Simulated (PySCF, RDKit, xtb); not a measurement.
# CH3NaSi: from the formula to a structure, part 2 of 3

Task: start from the formula CH3NaSi, draw up candidate structures, narrow them down in stages, and characterise the one that lies lowest at 298.15 K.

xtb, the unnamed code and PySCF; isolated molecules. The steps go on from the part before.

## 6. After refinement

```csv
label,spin,r2SCAN-D4/def2-SVP (kcal/mol),"B3LYP-D4/def2-SVP, relaxed (kcal/mol)"
c131,singlet,0.0,0.0
c785a,triplet,6.3,9.0
c753a,singlet,19.0,12.4
c436a,singlet,18.6,17.1
```

c131: Bond lengths: C1–Si3 1.743 Å, Na2–Si3 2.722 Å, Si3–H4 1.514 Å, C1–H5 1.097 Å, C1–H6 1.098 Å. Angles: C1–Si3–Na2 120.3°, C1–Si3–H4 109.4°, Na2–Si3–H4 130.3°, Si3–C1–H5 121.9°, Si3–C1–H6 124.2°, H5–C1–H6 113.9°.

c785a: Bond lengths: C1–Si3 1.934 Å, Na2–Si3 2.721 Å, C1–H4 1.104 Å, C1–H5 1.105 Å, C1–H6 1.104 Å. Angles: C1–Si3–Na2 129.8°, Si3–C1–H4 112.1°, Si3–C1–H5 109.8°, Si3–C1–H6 112.1°, H4–C1–H5 107.3°, H4–C1–H6 108.1°, H5–C1–H6 107.3°.

c753a: Bond lengths: C1–Si3 1.938 Å, Na2–Si3 2.958 Å, C1–H4 1.106 Å, C1–H5 1.104 Å, C1–H6 1.107 Å. Angles: C1–Si3–Na2 100.0°, Si3–C1–H4 111.3°, Si3–C1–H5 113.1°, Si3–C1–H6 110.4°, H4–C1–H5 108.2°, H4–C1–H6 105.4°, H5–C1–H6 108.1°.

c436a: Bond lengths: C1–Na2 2.259 Å, C1–Si3 1.712 Å, C1–H4 1.102 Å, Si3–H5 1.501 Å, Si3–H6 1.496 Å. Angles: Na2–C1–Si3 119.8°, Na2–C1–H4 123.9°, Si3–C1–H4 116.3°, C1–Si3–H5 130.0°, C1–Si3–H6 120.7°, H5–Si3–H6 109.3°.

## 7. Vibrations and thermal terms

The lowest few go on as finalists (c436a drops out). In this search the thermal terms come from GFN2-xTB at its own nearest minimum. The first, c131:

File start.xyz:

```xyz
6
c131
C     -0.298215     0.767542     0.486211
Na     1.672013    -1.604281    -1.905861
Si    -0.442727    -0.691674    -0.455188
H     -1.840084    -1.254507    -0.299417
H      0.633980     1.345135     0.519852
H     -1.107824     1.194506     1.091856
```

On the command line:

```sh
$ xtb start.xyz --gfn 2 --ohess tight
```

What it wrote (excerpt; [...] marks lines left out):

```text
[...]
         ::                     SUMMARY                     ::
         :::::::::::::::::::::::::::::::::::::::::::::::::::::
         :: total energy              -5.524756558810 Eh    ::
         :: gradient norm              0.000061337769 Eh/a0 ::
         :: HOMO-LUMO gap              1.429112586446 eV    ::
         ::.................................................::
         :: SCC energy                -5.602810975997 Eh    ::
         :: -> isotropic ES            0.032826719934 Eh    ::
         :: -> anisotropic ES          0.006834076490 Eh    ::
         :: -> anisotropic XC          0.000941119783 Eh    ::
         :: -> dispersion             -0.002887113439 Eh    ::
         :: repulsion energy           0.078054417187 Eh    ::
         :: add. restraining           0.000000000000 Eh    ::
         :: total charge               0.000000000000 e     ::
         :::::::::::::::::::::::::::::::::::::::::::::::::::::
[...]
          | TOTAL ENERGY               -5.524756558811 Eh   |
          | TOTAL ENTHALPY             -5.487748275618 Eh   |
          | TOTAL FREE ENERGY          -5.522683160395 Eh   |
          | GRADIENT NORM               0.000061354755 Eh/α |
[...]
```

## 8. Thermal terms of the finalists

As xtb prints them, at 298.15 K, with its own treatment of low modes:

```csv
label,SMILES,spin,lowest mode (cm⁻¹),zero-point (kcal/mol),G − E (kcal/mol)
c131,C=[SiH][Na],singlet,63,19.2,1.3
c785a,C[Si][Na],triplet,39,22.6,4.3
c753a,C[Si][Na],singlet,77,22.6,4.6
```

## 9. Energies at the top level

Single points at CCSD(T)/def2-TZVP on the refined geometries decide the order.

c131, CCSD(T)/def2-TZVP:

File run.py:

```python
from pyscf import gto, cc

molecule = gto.M(
    atom=[
    ('C', (-0.298215, 0.767542, 0.486211)),
    ('Na', (1.672013, -1.604281, -1.905861)),
    ('Si', (-0.442727, -0.691674, -0.455188)),
    ('H', (-1.840084, -1.254507, -0.299417)),
    ('H', (0.633980, 1.345135, 0.519852)),
    ('H', (-1.107824, 1.194506, 1.091856)),
],
    spin=0,
    verbose=3,
    max_memory=3720,
    basis='def2-tzvp',
)

hf = molecule.RHF()
hf.conv_tol = 1e-09
hf.max_cycle = 100
hf.kernel()
if not hf.converged:
    hf = hf.newton().run(hf.mo_coeff, hf.mo_occ)

mycc = cc.CCSD(hf, frozen=7)
mycc.kernel()
e_t = mycc.ccsd_t()
etot = mycc.e_tot + e_t
print(f'total energy: {etot:.8f} hartree')
```

On the command line:

```sh
$ OMP_NUM_THREADS=2 python run.py
```

What it wrote:

```text
converged SCF energy = -490.359087469366
E(CCSD) = -490.8476802570218  E_corr = -0.4885927876558905
CCSD(T) correction = -0.0185007044020409
total energy: -490.86618096 hartree
```

Run time: 20 s. Hardware: 2 threads of INTEL XEON PLATINUM 8581C at 2.30GHz (Emerald Rapids), shared host; peak memory 1 GiB.

## 10. c785a at CCSD(T)/def2-TZVP

File run.py:

```python
from pyscf import gto, cc

system = gto.M(
    atom=[
    ('C', (-2.476271, -0.184651, -1.476911)),
    ('Na', (0.895921, -0.327463, 1.072464)),
    ('Si', (-0.568114, -0.028817, -1.201883)),
    ('H', (-3.043843, 0.548186, -0.876918)),
    ('H', (-2.717647, 0.003492, -2.538897)),
    ('H', (-2.850818, -1.193412, -1.229330)),
],
    basis='def2-tzvp',
    max_memory=3720,
    verbose=3,
    spin=2,
)

calc0 = system.UHF()
calc0.conv_tol = 1e-09
calc0.max_cycle = 100
calc0.kernel()
if not calc0.converged:
    calc0 = calc0.newton().run(calc0.mo_coeff, calc0.mo_occ)
for _ in range(3):
    mo, _, stable, _ = calc0.stability(return_status=True)
    if stable:
        break
    calc0.kernel(calc0.make_rdm1(mo, calc0.mo_occ))

mycc = cc.CCSD(calc0, frozen=7)
mycc.kernel()
e_t = mycc.ccsd_t()
e_tot = mycc.e_tot + e_t
print('E = %.10f Eh' % e_tot)
```

On the command line:

```sh
$ OMP_NUM_THREADS=2 python run.py
```

What it wrote:

```text
WARN: HOMO -0.0650441896231229 >= LUMO -0.0917961906670577

converged SCF energy = -490.371638544503  <S^2> = 2.0411384  2S+1 = 3.0273014
<class 'pyscf.scf.uhf.UHF'> wavefunction is stable in the internal stability analysis
E(UCCSD) = -490.8348429572781  E_corr = -0.4632044127749122
UCCSD(T) correction = -0.0144660379087102
E = -490.8493089952 Eh
```

Run time: 2.3 min. Hardware: 2 threads of INTEL XEON PLATINUM 8581C at 2.30GHz (Emerald Rapids), shared host; peak memory 6.7 GiB.

## 11. Free energies and the winner

Energies in kcal/mol from c131; G adds the thermal terms to the CCSD(T)/def2-TZVP energy. The columns left of the relaxed level are at the tight-binding geometries.

```csv
label,SMILES,spin,HF/STO-3G,r2SCAN-D4/def2-SVP,B3LYP-D4/def2-SVP,HF/def2-TZVP,MP2/def2-TZVP,CCSD(T)/def2-TZVP,G,share at equilibrium,T1
c131,C=[SiH][Na],singlet,0.0,0.0,0.0,0.0,0.0,0.0,0.0,100.0 %,0.013
c785a,C[Si][Na],triplet,-3.4,6.3,9.0,-7.9,10.8,10.6,13.6,< 0.1 %,0.016
c753a,C[Si][Na],singlet,17.6,19.0,12.4,12.8,18.9,15.8,19.1,< 0.1 %,0.014
```

Lowest found: c131, `C=[SiH][Na]`, a singlet. Bond lengths: C1–Si3 1.743 Å, Na2–Si3 2.722 Å, Si3–H4 1.514 Å, C1–H5 1.097 Å, C1–H6 1.098 Å. Angles: C1–Si3–Na2 120.3°, C1–Si3–H4 109.4°, Na2–Si3–H4 130.3°, Si3–C1–H5 121.9°, Si3–C1–H6 124.2°, H5–C1–H6 113.9°.

```xyz
6

C    -0.2982    0.7675    0.4862
Na    1.6720   -1.6043   -1.9059
Si   -0.4427   -0.6917   -0.4552
H    -1.8401   -1.2545   -0.2994
H     0.6340    1.3451    0.5199
H    -1.1078    1.1945    1.0919
```

## 12. Density, orbitals and dipole (PBE0/def2-TZVPD)

File run.py:

```python
import pyscf.grad
from pyscf import gto, dft

molecule = gto.Mole()
molecule.atom = [
    ('C', (-0.298215, 0.767542, 0.486211)),
    ('Na', (1.672013, -1.604281, -1.905861)),
    ('Si', (-0.442727, -0.691674, -0.455188)),
    ('H', (-1.840084, -1.254507, -0.299417)),
    ('H', (0.633980, 1.345135, 0.519852)),
    ('H', (-1.107824, 1.194506, 1.091856)),
]
molecule.basis = 'def2-tzvpd'
molecule.verbose = 3
molecule.max_memory = 3720
molecule.build()

mf = dft.RKS(molecule)
mf.xc = 'pbe0'
mf = mf.density_fit(auxbasis='def2-universal-jkfit')
mf.conv_tol = 1e-09
mf.max_cycle = 100
mf.grids.level = 3
mf.kernel()
if not mf.converged:
    mf = mf.newton().run(mf.mo_coeff, mf.mo_occ)

etot = mf.e_tot
print('Final energy', etot)
grad = mf.Gradients().kernel()
mf.analyze()
```

On the command line:

```sh
$ OMP_NUM_THREADS=2 python run.py
```

What it wrote:

```text
converged SCF energy = -491.388253573539
Final energy -491.3882535735388
--------------- DFRKS gradients ---------------
         x                y                z
0 C     0.0010379274    -0.0007025372    -0.0008877269
1 Na     0.0003696694     0.0000417666    -0.0001275089
2 Si    -0.0009041858    -0.0040246274    -0.0024071960
3 H    -0.0011655702    -0.0011976698    -0.0003850897
4 H     0.0055464272     0.0035340015     0.0002572095
5 H    -0.0049095782     0.0023931675     0.0035302576
----------------------------------------------
**** MO energy ****
MO #1   energy= -66.1748643145256  occ= 2
MO #2   energy= -38.6094797349875  occ= 2
MO #3   energy= -10.1656469046833  occ= 2
MO #4   energy= -5.25696741114313  occ= 2
MO #5   energy= -3.59273397398804  occ= 2
MO #6   energy= -3.58956084165202  occ= 2
MO #7   energy= -3.58786197853732  occ= 2
MO #8   energy= -2.29103084103852  occ= 2
MO #9   energy= -1.20340357286231  occ= 2
MO #10  energy= -1.20313733185818  occ= 2
MO #11  energy= -1.20121275381148  occ= 2
MO #12  energy= -0.631995314798463 occ= 2
MO #13  energy= -0.437188815366522 occ= 2
MO #14  energy= -0.374998470967732 occ= 2
MO #15  energy= -0.298510350352103 occ= 2
MO #16  energy= -0.20495832540262  occ= 2
MO #17  energy= -0.187014149790422 occ= 2
MO #18  energy= -0.0620519525133965 occ= 0
MO #19  energy= -0.0228597645827694 occ= 0
MO #20  energy= -0.0127871977798538 occ= 0
MO #21  energy= 0.0111381105477538 occ= 0
MO #22  energy= 0.0122546694089088 occ= 0
MO #23  energy= 0.0287495788715488 occ= 0
MO #24  energy= 0.0298411647048705 occ= 0
MO #25  energy= 0.0382389639993192 occ= 0
MO #26  energy= 0.0537434367661743 occ= 0
MO #27  energy= 0.0669604385280725 occ= 0
MO #28  energy= 0.0813534053339655 occ= 0
MO #29  energy= 0.0984439064798018 occ= 0
MO #30  energy= 0.106474091352793  occ= 0
MO #31  energy= 0.108804064380475  occ= 0
MO #32  energy= 0.126797361972248  occ= 0
MO #33  energy= 0.142396477104364  occ= 0
MO #34  energy= 0.142591188128125  occ= 0
MO #35  energy= 0.171655805883947  occ= 0
MO #36  energy= 0.178638971172741  occ= 0
MO #37  energy= 0.181272089254565  occ= 0
MO #38  energy= 0.185539988136439  occ= 0
MO #39  energy= 0.187254420693664  occ= 0
MO #40  energy= 0.200169941858427  occ= 0
MO #41  energy= 0.219279220787276  occ= 0
MO #42  energy= 0.223883603235734  occ= 0
MO #43  energy= 0.235775994424517  occ= 0
MO #44  energy= 0.246909698072025  occ= 0
MO #45  energy= 0.248635630288757  occ= 0
MO #46  energy= 0.278234971727426  occ= 0
MO #47  energy= 0.286482102225357  occ= 0
MO #48  energy= 0.294295678859125  occ= 0
MO #49  energy= 0.308015339105238  occ= 0
MO #50  energy= 0.308619257702013  occ= 0
MO #51  energy= 0.323866891841741  occ= 0
MO #52  energy= 0.326149059824662  occ= 0
MO #53  energy= 0.342000481282696  occ= 0
MO #54  energy= 0.353936074892605  occ= 0
MO #55  energy= 0.375276042676944  occ= 0
MO #56  energy= 0.379873468300327  occ= 0
MO #57  energy= 0.385822389548249  occ= 0
MO #58  energy= 0.404402178681218  occ= 0
MO #59  energy= 0.423818556283693  occ= 0
MO #60  energy= 0.428660201077782  occ= 0
MO #61  energy= 0.440747926514755  occ= 0
MO #62  energy= 0.479267359732632  occ= 0
MO #63  energy= 0.487122923037297  occ= 0
MO #64  energy= 0.516916909056922  occ= 0
MO #65  energy= 0.521252929447728  occ= 0
MO #66  energy= 0.529259012719296  occ= 0
MO #67  energy= 0.576980628719985  occ= 0
MO #68  energy= 0.585216689776753  occ= 0
MO #69  energy= 0.633098940634717  occ= 0
MO #70  energy= 0.644771477752404  occ= 0
MO #71  energy= 0.657312248660469  occ= 0
MO #72  energy= 0.689400813456697  occ= 0
MO #73  energy= 0.746819604517944  occ= 0
MO #74  energy= 0.756948110428808  occ= 0
MO #75  energy= 0.776132190521086  occ= 0
MO #76  energy= 0.905100778532682  occ= 0
MO #77  energy= 0.914557727132924  occ= 0
MO #78  energy= 0.982603587632937  occ= 0
MO #79  energy= 1.01911877436109   occ= 0
MO #80  energy= 1.03303462828157   occ= 0
MO #81  energy= 1.03338030610555   occ= 0
MO #82  energy= 1.0392867385917    occ= 0
MO #83  energy= 1.07653063685841   occ= 0
MO #84  energy= 1.11843581341719   occ= 0
MO #85  energy= 1.12430346916422   occ= 0
MO #86  energy= 1.12717921597365   occ= 0
MO #87  energy= 1.19808972558222   occ= 0
MO #88  energy= 1.20410185272063   occ= 0
MO #89  energy= 1.20735959272337   occ= 0
MO #90  energy= 1.22253329734389   occ= 0
MO #91  energy= 1.2234478261027    occ= 0
MO #92  energy= 1.25574093117481   occ= 0
MO #93  energy= 1.25760381258654   occ= 0
MO #94  energy= 1.29640995344968   occ= 0
MO #95  energy= 1.33573130890372   occ= 0
MO #96  energy= 1.34796731016659   occ= 0
MO #97  energy= 1.38282120987972   occ= 0
MO #98  energy= 1.42916365438089   occ= 0
MO #99  energy= 1.47509921922988   occ= 0
MO #100 energy= 1.50483108735681   occ= 0
MO #101 energy= 1.59675022812073   occ= 0
MO #102 energy= 1.64934739675361   occ= 0
MO #103 energy= 1.77280922119592   occ= 0
MO #104 energy= 1.77995991037795   occ= 0
MO #105 energy= 1.81095707734583   occ= 0
MO #106 energy= 1.89668052453654   occ= 0
MO #107 energy= 1.95880599308805   occ= 0
MO #108 energy= 1.98088973660225   occ= 0
MO #109 energy= 2.04183914842439   occ= 0
MO #110 energy= 2.04375637777191   occ= 0
MO #111 energy= 2.14893191930025   occ= 0
MO #112 energy= 2.22036406500715   occ= 0
MO #113 energy= 2.32415489128166   occ= 0
MO #114 energy= 2.52111935855974   occ= 0
MO #115 energy= 2.61471590825184   occ= 0
MO #116 energy= 2.61828093017161   occ= 0
MO #117 energy= 2.74509246501103   occ= 0
MO #118 energy= 2.86332332711702   occ= 0
MO #119 energy= 2.99595130872837   occ= 0
MO #120 energy= 3.07036563442765   occ= 0
MO #121 energy= 3.20091455676027   occ= 0
MO #122 energy= 3.22014897097319   occ= 0
MO #123 energy= 3.29807705311818   occ= 0
MO #124 energy= 3.29890481929444   occ= 0
MO #125 energy= 3.39099030363382   occ= 0
MO #126 energy= 3.43994832661788   occ= 0
MO #127 energy= 3.52822472555461   occ= 0
MO #128 energy= 3.56817161525797   occ= 0
MO #129 energy= 3.73036416758092   occ= 0
MO #130 energy= 3.79290842227448   occ= 0
MO #131 energy= 4.34103708447182   occ= 0
MO #132 energy= 4.56019880241818   occ= 0
MO #133 energy= 5.66835203663359   occ= 0
MO #134 energy= 5.66974994545553   occ= 0
MO #135 energy= 5.68798811697667   occ= 0
MO #136 energy= 5.70197705731168   occ= 0
MO #137 energy= 5.72400096169898   occ= 0
MO #138 energy= 6.1794528791603    occ= 0
MO #139 energy= 6.41997301248642   occ= 0
MO #140 energy= 6.70758280031059   occ= 0
MO #141 energy= 10.9809787318407   occ= 0
MO #142 energy= 22.2830485077455   occ= 0
 ** Mulliken atomic charges  **
charge of    0C =     -0.58345
charge of    1Na =      0.58245
charge of    2Si =     -0.12603
charge of    3H =     -0.09822
charge of    4H =      0.10893
charge of    5H =      0.11631
Dipole moment(X, Y, Z, Debye):  6.05750, -3.44517, -4.72397
```

It took 7.2 s on 2 threads of INTEL XEON PLATINUM 8581C at 2.30GHz (Emerald Rapids), shared host; peak memory 1.3 GiB.

## 13. Electronic excitations (TD-PBE0/def2-SVPD)

An in-house driver calls PySCF's response routines at TD-PBE0/def2-SVPD; it has no typed input.

What it wrote:

```text
coarse grid: 6200 points
cycle   1  E = -491.0629046084  dE = -1.965e-02  |g| = 4.512e-01  |ddm| = 2.553e+00
cycle   2  E = -490.8325825769  dE =  2.303e-01  |g| = 8.856e-01  |ddm| = 1.477e+00
cycle   3  E = -491.1332431743  dE = -3.007e-01  |g| = 8.110e-02  |ddm| = 9.463e-01
cycle   4  E = -491.1354801671  dE = -2.237e-03  |g| = 4.493e-02  |ddm| = 2.012e-01
cycle   5  E = -491.1363372223  dE = -8.571e-04  |g| = 4.918e-03  |ddm| = 8.175e-02
cycle   6  E = -491.1363492156  dE = -1.199e-05  |g| = 7.878e-04  |ddm| = 9.619e-03
cycle   7  E = -491.1363494577  dE = -2.420e-07  |g| = 2.434e-04  |ddm| = 1.932e-03
final grid: 50568 points
cycle   8  E = -491.1889130521  dE = -4.170e-06  |g| = 4.068e-03  |ddm| = 2.704e-02
cycle   9  E = -491.1888985595  dE =  1.449e-05  |g| = 7.842e-03  |ddm| = 1.094e-02
cycle  10  E = -491.1889178772  dE = -1.932e-05  |g| = 6.320e-04  |ddm| = 7.548e-03
cycle  11  E = -491.1889180650  dE = -1.878e-07  |g| = 7.407e-05  |ddm| = 1.168e-03
cycle  12  E = -491.1889180667  dE = -1.718e-09  |g| = 3.119e-05  |ddm| = 1.565e-04
cycle  13  E = -491.1889180671  dE = -3.815e-10  |g| = 4.641e-06  |ddm| = 5.245e-05
converged SCF energy = -491.1889180671

Static polarisability (au): isotropic 86.507, principal 64.722 75.835 118.964

Singlet excitations
state   eV       nm        f      main configurations
  1   2.5681    482.8   0.00463   H->L 0.99
  2   3.2736    378.7   0.25347   H-1->L 0.98
  3   3.8600    321.2   0.00111   H->L+2 0.88, H-1->L+1 0.10
  4   3.9633    312.8   0.10522   H->L+1 0.85
  5   3.9678    312.5   0.08945   H-1->L+1 0.86, H->L+2 0.10
  6   4.3250    286.7   0.15268   H-1->L+2 0.89
  7   4.7852    259.1   0.03788   H->L+3 0.96
  8   4.9335    251.3   0.04103   H-1->L+4 0.94

Triplet excitations (Tamm-Dancoff, eV): 2.2401 2.4996 2.5097
```

Wall time 2.2 s (2 threads of INTEL XEON PLATINUM 8581C at 2.30GHz (Emerald Rapids), shared host); peak memory 0.32 GiB.

The roots found:

```csv
excited state,energy (eV),strength
1,2.568,0.0046
2,3.274,0.2535
3,3.860,0.0011
4,3.963,0.1052
5,3.968,0.0895
6,4.325,0.1527
7,4.785,0.0379
8,4.934,0.0410
```

## 14. NMR shieldings (GIAO PBE0/pcSseg-1)

An in-house driver calls PySCF's response routines at GIAO PBE0/pcSseg-1; it has no typed input.

What it wrote:

```text
coarse grid: 6200 points
cycle   1  E = -491.2503786887  dE = -3.831e-03  |g| = 4.667e-01  |ddm| = 2.114e+00
cycle   2  E = -491.0260022008  dE =  2.244e-01  |g| = 8.912e-01  |ddm| = 1.469e+00
cycle   3  E = -491.3227761907  dE = -2.968e-01  |g| = 8.906e-02  |ddm| = 1.026e+00
cycle   4  E = -491.3254534498  dE = -2.677e-03  |g| = 4.621e-02  |ddm| = 1.802e-01
cycle   5  E = -491.3262145063  dE = -7.611e-04  |g| = 5.964e-03  |ddm| = 6.745e-02
cycle   6  E = -491.3262281405  dE = -1.363e-05  |g| = 8.814e-04  |ddm| = 9.566e-03
cycle   7  E = -491.3262284105  dE = -2.700e-07  |g| = 2.651e-04  |ddm| = 1.477e-03
final grid: 50568 points
cycle   8  E = -491.3439898956  dE = -5.806e-06  |g| = 4.757e-03  |ddm| = 9.289e-03
cycle   9  E = -491.3439780863  dE =  1.181e-05  |g| = 7.567e-03  |ddm| = 9.308e-03
cycle  10  E = -491.3439942357  dE = -1.615e-05  |g| = 1.564e-03  |ddm| = 7.411e-03
cycle  11  E = -491.3439950022  dE = -7.665e-07  |g| = 1.125e-04  |ddm| = 1.667e-03
cycle  12  E = -491.3439950064  dE = -4.195e-09  |g| = 3.568e-05  |ddm| = 2.060e-04
cycle  13  E = -491.3439950067  dE = -3.199e-10  |g| = 1.058e-05  |ddm| = 3.867e-05
converged SCF energy = -491.3439950067

GIAO shielding tensors (ppm)
atom      isotropic    diamagn.    paramagn.     s11        s22        s33       span
  0 C       19.986     256.470    -236.484   -196.234     76.428    179.764    375.998
  1 Na     573.367     629.281     -55.914    545.476    552.134    622.489     77.013
  2 Si     224.823     882.074    -657.251    -14.690    283.069    406.092    420.782
  3 H       25.783      29.742      -3.959     24.050     24.135     29.164      5.114
  4 H       24.405      31.641      -7.236     16.228     26.669     30.318     14.090
  5 H       23.973      30.477      -6.504     15.715     25.008     31.196     15.480
```

Wall time 1.8 s (2 threads of INTEL XEON PLATINUM 8581C at 2.30GHz (Emerald Rapids), shared host); peak memory 0.28 GiB.

Isotropic shieldings (absolute, not shifts):

```csv
atoms,shielding (ppm)
C1,20.0
Na2,573.4
Si3,224.8
H4,25.78
H5,24.41
H6,23.97
```

## 15. The cation at the same geometry (PBE0/def2-TZVPD)

File mol.xyz:

```xyz
6

C     -0.298215     0.767542     0.486211
Na     1.672013    -1.604281    -1.905861
Si    -0.442727    -0.691674    -0.455188
H     -1.840084    -1.254507    -0.299417
H      0.633980     1.345135     0.519852
H     -1.107824     1.194506     1.091856
```

File input.py:

```python
from pyscf import gto, dft

system = gto.M(
    atom='mol.xyz',
    charge=1,
    spin=1,
    basis='def2-tzvpd',
    max_memory=3720,
    verbose=3,
)

myscf = dft.UKS(system)
myscf.xc = 'pbe0'
myscf = myscf.density_fit(auxbasis='def2-universal-jkfit')
myscf.conv_tol = 1e-09
myscf.max_cycle = 100
myscf.grids.level = 3
myscf.kernel()
if not myscf.converged:
    myscf = myscf.newton().run(myscf.mo_coeff, myscf.mo_occ)
for _ in range(3):
    mo, _, stable, _ = myscf.stability(return_status=True)
    if stable:
        break
    myscf.kernel(myscf.make_rdm1(mo, myscf.mo_occ))

e_tot = myscf.e_tot
print('E = %.10f Eh' % e_tot)
```

On the command line:

```sh
$ OMP_NUM_THREADS=2 python input.py
```

What it wrote:

```text
WARN: HOMO -0.25226255380713 >= LUMO -0.252262553807131

converged SCF energy = -491.114798597996  <S^2> = 0.82555301  2S+1 = 2.0741774
<class 'pyscf.df.df_jk.DFUKS'> wavefunction has an internal instability
converged SCF energy = -491.137355351943  <S^2> = 0.75393448  2S+1 = 2.0039306
<class 'pyscf.df.df_jk.DFUKS'> wavefunction is stable in the internal stability analysis
E = -491.1373553519 Eh
```

Wall time 89 s (2 threads of INTEL XEON PLATINUM 8581C at 2.30GHz (Emerald Rapids), shared host); peak memory 0.62 GiB.

(Part 2 of 3 ends here.)
